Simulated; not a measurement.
**LA phonon frequency at L of rock-salt MgO at several levels of theory**

No measured value is used here.

```csv
level (code),value (cm⁻¹),cell (Å³/atom)
LDA,551,9.00
PBE,527,9.62
PBEsol,(withheld),9.36
PBE-D3(BJ),544,9.31
r²SCAN,551,9.29
```

Q: Some entries are withheld; supply them.

A: 
- PBEsol, value (cm⁻¹): 537

PBE-D3(BJ): the dispersion coefficients are held fixed in the derivatives. Each level is taken at its own relaxed cell. Cutoffs differ between the levels. The program's density-functional and Hartree–Fock values are scalar-relativistic unless marked +SOC, with PAW data made under PBE.
